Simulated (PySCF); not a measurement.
Bond dissociation energies of ethylcyclopropane

System: ethylcyclopropane, `CCC1CC1` (C5H10). Non-hydrogen atoms are numbered in `[CH3:1][CH2:2][CH:3]1[CH2:4][CH2:5]1`. These are map numbers, not IUPAC locants.

These are calculated values, B3LYP-D3(BJ)/def2-TZVP in PySCF (grid level 2) at geometries from PBE0-D3(BJ)/def2-SVP. Zero-point and thermal terms (298.15 K, 1 bar) come from unscaled GFN2-xTB harmonic frequencies, with soft modes damped to free rotors in the entropy. These were taken at the GFN2-xTB minima.

```csv
bond,r / Å,radicals,BDE(298 K) / kJ/mol,BDFE / kJ/mol,D₀ / kJ/mol,Dₑ / kJ/mol
C1–C2,1.522,CH3• + [CH2]C1CC1,340,289,332,369
C2–C3,1.508,[CH2]C + [CH]1CC1,380,320,373,407
C2–H,1.104,C[CH]C1CC1 + H•,390,352,383,423
C1–H,1.101,[CH2]CC1CC1 + H•,415,376,407,448
C3–H,1.097,CC[C]1CC1 + H•,428,391,422,460
C4–H,1.095,CC[C@@H]1[CH]C1 + H•,444,407,437,475
```

Homolysis to relaxed radicals in the gas phase; the table need not hold every single bond outside rings.

Weakest of these: C1–C2 (340 kJ/mol); strongest: C4–H (444 kJ/mol).

The PySCF run behind this (15 atoms in its input) took 12 min of wall time on one thread of AMD EPYC, with a peak memory of 0.64 GiB. The host was shared with other jobs.
